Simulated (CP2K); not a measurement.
# A workflow on C2H2O (oxirene), part 2 of 2

CP2K 2026.2. The steps go on from the part before.

**4. The doublet cation: energy and forces at UHF/DZVP-MOLOPT-PBE0-GTH (core potential, admm exchange PBEX, admm type ADMM2) (run 6)**

Contents of molecule.xyz:

```xyz
5

C     -0.550820    -0.179980    -0.281690
C      0.460490     0.413850     0.178260
O      0.401180    -1.038480     0.459010
H     -1.479160    -0.375050    -0.779730
H      1.168330     1.179640     0.424140
```

Contents of job.inp:

```
&GLOBAL
  PROJECT_NAME job
  RUN_TYPE ENERGY_FORCE
  PRINT_LEVEL MEDIUM
&END GLOBAL

&FORCE_EVAL
  METHOD QUICKSTEP
  &DFT
    BASIS_SET_FILE_NAME BASIS_MOLOPT_UZH
    BASIS_SET_FILE_NAME BASIS_ADMM_UZH
    POTENTIAL_FILE_NAME POTENTIAL_UZH
    CHARGE 1
    MULTIPLICITY 2
    UNRESTRICTED_KOHN_SHAM T
    &QS
      METHOD GPW
      EPS_DEFAULT 1.0E-10
    &END QS
    &MGRID
      CUTOFF 600
      REL_CUTOFF 50
      NGRIDS 4
    &END MGRID
    &POISSON
      PERIODIC NONE
      POISSON_SOLVER MULTIPOLE
    &END POISSON
    &SCF
      SCF_GUESS ATOMIC
      EPS_SCF 1.0E-06
      MAX_SCF 40
      &OT ON
        MINIMIZER DIIS
        PRECONDITIONER FULL_SINGLE_INVERSE
      &END OT
      &OUTER_SCF
        EPS_SCF 1.0E-06
        MAX_SCF 8
      &END OUTER_SCF
    &END SCF
    &XC
      &XC_FUNCTIONAL NONE
      &END XC_FUNCTIONAL
      &HF
        FRACTION 1
        &SCREENING
          EPS_SCHWARZ 1.0E-09
          SCREEN_ON_INITIAL_P F
        &END SCREENING
        &INTERACTION_POTENTIAL
          POTENTIAL_TYPE COULOMB
        &END INTERACTION_POTENTIAL
        &MEMORY
          MAX_MEMORY 1750
        &END MEMORY
      &END HF
    &END XC
    &AUXILIARY_DENSITY_MATRIX_METHOD
      ADMM_TYPE ADMM2
      EXCH_CORRECTION_FUNC PBEX
    &END AUXILIARY_DENSITY_MATRIX_METHOD
    &PRINT
      &MOMENTS
        PERIODIC F
        REFERENCE COM
        MAX_MOMENT 1
      &END MOMENTS
      &MO_CUBES
        NLUMO 5
        NHOMO -1
        WRITE_CUBE F
      &END MO_CUBES
      &HIRSHFELD OFF
      &END HIRSHFELD
    &END PRINT
  &END DFT
  &SUBSYS
    &CELL
      ABC [angstrom] 9.6 9.2 8.2
      PERIODIC NONE
    &END CELL
    &TOPOLOGY
      COORD_FILE_NAME molecule.xyz
      COORD_FILE_FORMAT XYZ
      &CENTER_COORDINATES
      &END CENTER_COORDINATES
    &END TOPOLOGY
    &KIND C
      BASIS_SET ORB DZVP-MOLOPT-PBE0-GTH-q4
      BASIS_SET AUX_FIT admm-dzp-q4
      POTENTIAL GTH-PBE0-q4
    &END KIND
    &KIND O
      BASIS_SET ORB DZVP-MOLOPT-PBE0-GTH-q6
      BASIS_SET AUX_FIT admm-dzp-q6
      POTENTIAL GTH-PBE0-q6
    &END KIND
    &KIND H
      BASIS_SET ORB DZVP-MOLOPT-PBE0-GTH-q1
      BASIS_SET AUX_FIT admm-dzp-q1
      POTENTIAL GTH-PBE0-q1
    &END KIND
  &END SUBSYS
  &PRINT
    &FORCES ON
    &END FORCES
  &END PRINT
&END FORCE_EVAL
```

Command:

```sh
$ OMP_NUM_THREADS=2 cp2k.psmp -i job.inp > job.out 2>&1
```

Output:

```text
CP2K| version string:                                       CP2K version 2026.2
[...]
 GLOBAL| Method name                                                        CP2K
[...]
 GLOBAL| Run type                                                   ENERGY_FORCE
[...]
 DFT| Spin unrestricted (spin-polarized) Kohn-Sham calculation               UKS
 DFT| Multiplicity                                                             2
[...]
 DFT| Charge                                                                   1
[...]
 QS| Method:                                                                 GPW
[...]
 QS| Density cutoff [a.u.]:                                                300.0
[...]
 QS| Relative density cutoff [a.u.]:                                        25.0
[...]
                             - Atoms:                                          5
[...]
                             - Spherical basis functions:                     49
[...]
 Number of electrons:                                                          8
[...]
     1 OT DIIS     0.80E-01    3.9     0.16511532       -24.6015302564 -2.46E+01
[...]
    12 OT DIIS     0.80E-01    3.3     0.00000061       -27.3760187515 -5.40E-10
  *** SCF run converged in    12 steps ***
[...]
  Overlap energy of the core charge distribution:               0.00000618062499
  Self energy of the core charge distribution:                -70.51552769010640
  Core Hamiltonian energy:                                     19.97265319653654
  Hartree energy:                                              29.61143904388442
  Exchange-correlation energy:                                 -0.38477706631785
  Hartree-Fock Exchange energy:                                -6.05981241610692
  Total energy:                                               -27.37601875148522
[...]
 HOMO - LUMO gap [eV] :   14.489344
[...]
 ENERGY| Total FORCE_EVAL ( QS ) energy [hartree]            -27.376018751520828
 FORCES| Atomic forces [hartree/bohr]
 FORCES|   Atom     x               y               z               |f|
 FORCES|      1 -2.05830811E-02 -4.39229451E-02 -2.35506478E-03   4.85637175E-02
 FORCES|      2  4.06551456E-02 -8.01591533E-03  2.53624143E-02   4.85834110E-02
 FORCES|      3 -2.31045098E-02  5.69628795E-02 -2.53435425E-02   6.64897222E-02
 FORCES|      4 -5.28706455E-03 -6.81481004E-03 -1.62790920E-03   8.77751535E-03
 FORCES|      5  7.60253024E-03  8.23253700E-04  4.27136165E-03   8.75903780E-03
 FORCES| Sum    -7.16979608E-04 -9.67537246E-04  3.07259471E-04
 FORCES| Total atomic force                                       1.24281795E-03
[...]
```

Run time: 3.1 min. Hardware: 2 threads of Arm Neoverse V2, shared host; peak memory 1.7 GiB.

Run 7 isn't shown in full; the table further down has it.

**5. The doublet cation: energy and forces at UHF/DZVP-MOLOPT-PBE0-GTH (core potential, admm exchange PBEX, admm type ADMM2) (run 8)**

molecule.xyz is that of step 4.

Contents of molecule.inp:

```
&GLOBAL
   PROJECT_NAME molecule
   RUN_TYPE ENERGY_FORCE
   PRINT_LEVEL MEDIUM
&END GLOBAL
&FORCE_EVAL
   METHOD Quickstep
   &DFT
      BASIS_SET_FILE_NAME BASIS_MOLOPT_UZH
      BASIS_SET_FILE_NAME BASIS_ADMM_UZH
      POTENTIAL_FILE_NAME POTENTIAL_UZH
      CHARGE 1
      MULTIPLICITY 2
      SPIN_POLARIZED T
      &QS
         METHOD GPW
         EPS_DEFAULT 1.0E-10
      &END QS
      &MGRID
         CUTOFF 800
         REL_CUTOFF 50
         NGRIDS 4
      &END MGRID
      &POISSON
         PERIODIC NONE
         POISSON_SOLVER MULTIPOLE
      &END POISSON
      &SCF
         SCF_GUESS ATOMIC
         EPS_SCF 1.0E-06
         MAX_SCF 40
         &OT
            MINIMIZER DIIS
            PRECONDITIONER FULL_SINGLE_INVERSE
         &END OT
         &OUTER_SCF
            EPS_SCF 1.0E-06
            MAX_SCF 8
         &END OUTER_SCF
      &END SCF
      &XC
         &XC_FUNCTIONAL NONE
         &END XC_FUNCTIONAL
         &HF
            FRACTION 1
            &SCREENING
               EPS_SCHWARZ 1.0E-09
            &END SCREENING
            &MEMORY
               MAX_MEMORY 1750
            &END MEMORY
         &END HF
      &END XC
      &AUXILIARY_DENSITY_MATRIX_METHOD
         ADMM_TYPE ADMM2
         EXCH_CORRECTION_FUNC PBEX
      &END AUXILIARY_DENSITY_MATRIX_METHOD
      &PRINT
         &MOMENTS
            PERIODIC F
            REFERENCE COM
            MAX_MOMENT 1
         &END MOMENTS
         &MO_CUBES
            NLUMO 5
            NHOMO -1
            WRITE_CUBE F
         &END MO_CUBES
         &HIRSHFELD OFF
         &END HIRSHFELD
      &END PRINT
   &END DFT
   &SUBSYS
      &CELL
         ABC 9.6 9.2 8.2
         PERIODIC NONE
      &END CELL
      &TOPOLOGY
         COORD_FILE_NAME molecule.xyz
         COORD_FILE_FORMAT XYZ
         &CENTER_COORDINATES
         &END CENTER_COORDINATES
      &END TOPOLOGY
      &KIND C
         BASIS_SET ORB DZVP-MOLOPT-PBE0-GTH-q4
         BASIS_SET AUX_FIT admm-dzp-q4
         POTENTIAL GTH-PBE0-q4
      &END KIND
      &KIND O
         BASIS_SET ORB DZVP-MOLOPT-PBE0-GTH-q6
         BASIS_SET AUX_FIT admm-dzp-q6
         POTENTIAL GTH-PBE0-q6
      &END KIND
      &KIND H
         BASIS_SET ORB DZVP-MOLOPT-PBE0-GTH-q1
         BASIS_SET AUX_FIT admm-dzp-q1
         POTENTIAL GTH-PBE0-q1
      &END KIND
   &END SUBSYS
   &PRINT
      &FORCES ON
      &END FORCES
   &END PRINT
&END FORCE_EVAL
```

Command:

```sh
$ OMP_NUM_THREADS=2 cp2k.psmp molecule.inp > molecule.out
```

Output:

```text
CP2K| version string:                                       CP2K version 2026.2
[...]
 GLOBAL| Method name                                                        CP2K
[...]
 GLOBAL| Run type                                                   ENERGY_FORCE
[...]
 DFT| Spin unrestricted (spin-polarized) Kohn-Sham calculation               UKS
 DFT| Multiplicity                                                             2
[...]
 DFT| Charge                                                                   1
[...]
 QS| Method:                                                                 GPW
[...]
 QS| Density cutoff [a.u.]:                                                400.0
[...]
 QS| Relative density cutoff [a.u.]:                                        25.0
[...]
                             - Atoms:                                          5
[...]
                             - Spherical basis functions:                     49
[...]
 Number of electrons:                                                          8
[...]
     1 OT DIIS     0.80E-01    6.5     0.16511644       -24.6015228290 -2.46E+01
[...]
    12 OT DIIS     0.80E-01    5.6     0.00000061       -27.3760092759 -5.40E-10
  *** SCF run converged in    12 steps ***
[...]
  Overlap energy of the core charge distribution:               0.00000618062499
  Self energy of the core charge distribution:                -70.51552769010640
  Core Hamiltonian energy:                                     19.97262645464249
  Hartree energy:                                              29.61145738564772
  Exchange-correlation energy:                                 -0.38476643099364
  Hartree-Fock Exchange energy:                                -6.05980517567865
  Total energy:                                               -27.37600927586347
[...]
 HOMO - LUMO gap [eV] :   14.489260
[...]
 ENERGY| Total FORCE_EVAL ( QS ) energy [hartree]            -27.376009275899101
 FORCES| Atomic forces [hartree/bohr]
 FORCES|   Atom     x               y               z               |f|
 FORCES|      1 -2.05791777E-02 -4.39287235E-02 -2.36717657E-03   4.85678785E-02
 FORCES|      2  4.06648273E-02 -8.02023195E-03  2.53574342E-02   4.85896262E-02
 FORCES|      3 -2.24289446E-02  5.80842211E-02 -2.54753639E-02   6.72742778E-02
 FORCES|      4 -5.28719237E-03 -6.81540696E-03 -1.62655567E-03   8.77780489E-03
 FORCES|      5  7.60385714E-03  8.22795664E-04  4.27068317E-03   8.75981568E-03
 FORCES| Sum    -2.66301628E-05  1.42654317E-04  1.59021234E-04
 FORCES| Total atomic force                                       2.15283935E-04
[...]
```

It took 5.7 min on 2 threads of Arm Neoverse V2, shared host; peak memory 2.7 GiB.

**6. Overview of the runs**

| run | level | cutoff | iteration cap | partner | energy (Eh) | HOMO energy (eV) | LUMO energy (eV) | wall time |
| --- | --- | --- | --- | --- | --- | --- | --- | --- |
| 1 | HF/DZVP-MOLOPT-PBE0-GTH (core potential, admm exchange PBEX, admm type ADMM2) | 350 | 80 | base | -27.660326 | -8.42 | 3.59 | 15 s |
| 2 | UHF/DZVP-MOLOPT-PBE0-GTH (core potential, admm exchange PBEX, admm type ADMM2) | 350 | 40 | cation | -27.376120 | -18.58 | -6.83 | 64 s |
| 3 | HF/DZVP-MOLOPT-PBE0-GTH (core potential, admm exchange PBEX, admm type ADMM2) | 450 | 80 | base | -27.660230 | -8.42 | 3.59 | 27 s |
| 4 | UHF/DZVP-MOLOPT-PBE0-GTH (core potential, admm exchange PBEX, admm type ADMM2) | 450 | 40 | cation | -27.375987 | -18.58 | -6.83 | 2.1 min |
| 5 | HF/DZVP-MOLOPT-PBE0-GTH (core potential, admm exchange PBEX, admm type ADMM2) | 600 | 80 | base | -27.660243 | -8.42 | 3.59 | 42 s |
| 6 | UHF/DZVP-MOLOPT-PBE0-GTH (core potential, admm exchange PBEX, admm type ADMM2) | 600 | 40 | cation | -27.376019 | -18.58 | -6.83 | 3.1 min |
| 7 | HF/DZVP-MOLOPT-PBE0-GTH (core potential, admm exchange PBEX, admm type ADMM2) | 800 | 80 | base | -27.660230 | -8.42 | 3.59 | 76 s |
| 8 | UHF/DZVP-MOLOPT-PBE0-GTH (core potential, admm exchange PBEX, admm type ADMM2) | 800 | 40 | cation | -27.376009 | -18.58 | -6.83 | 5.7 min |

Convergence of the total energy of singlet C2H2O with the cutoff, against the last point:

| cutoff | from the last (mEh) | wall time |
| --- | --- | --- |
| 350 Ry | -0.096 | 15 s |
| 450 Ry | -0.000 | 27 s |
| 600 Ry | -0.013 | 42 s |
| 800 Ry | +0.000 | 76 s |

Convergence of the dipole moment of singlet C2H2O with the cutoff, against the last point:

| cutoff | from the last (D) | wall time |
| --- | --- | --- |
| 350 Ry | +0.0001 | 15 s |
| 450 Ry | -0.0003 | 27 s |
| 600 Ry | -0.0000 | 42 s |
| 800 Ry | +0.0000 | 76 s |

**7. What came out**

This closing draws on all 2 parts.

| quantity | value |
| --- | --- |
| doublet cation, run 8: total energy | -27.37601 Eh |
| doublet cation, run 8: HOMO energy (highest over α and β) | -18.58 eV |
| doublet cation, run 8: LUMO energy (lowest over α and β) | -6.83 eV |
| doublet cation, run 8: ⟨S²⟩ | 0.762 |
| doublet cation, run 8: largest force on an atom | 3.459 eV/Å |
| vertical ionisation energy (to the doublet cation) (run 1, cutoff 350) | 7.734 eV |
| vertical ionisation energy (to the doublet cation) (run 3, cutoff 450) | 7.735 eV |
| vertical ionisation energy (to the doublet cation) (run 5, cutoff 600) | 7.734 eV |
| vertical ionisation energy (to the doublet cation) (run 7, cutoff 800) | 7.734 eV |

**Reading.** The vertical ionisation energy comes to 7.73 eV (178 kcal/mol). −ε(HOMO) before ionisation, 8.42 eV, is 0.69 eV above this ionisation energy. Removing an electron at fixed nuclei costs 7.73 eV (746 kJ/mol). The negative HOMO energy of the first species, 8.42 eV, lies 0.69 eV above that difference. The vertical ionisation energy comes to 7.73 eV (746 kJ/mol). All runs together took 15 min, the longest 5.7 min.
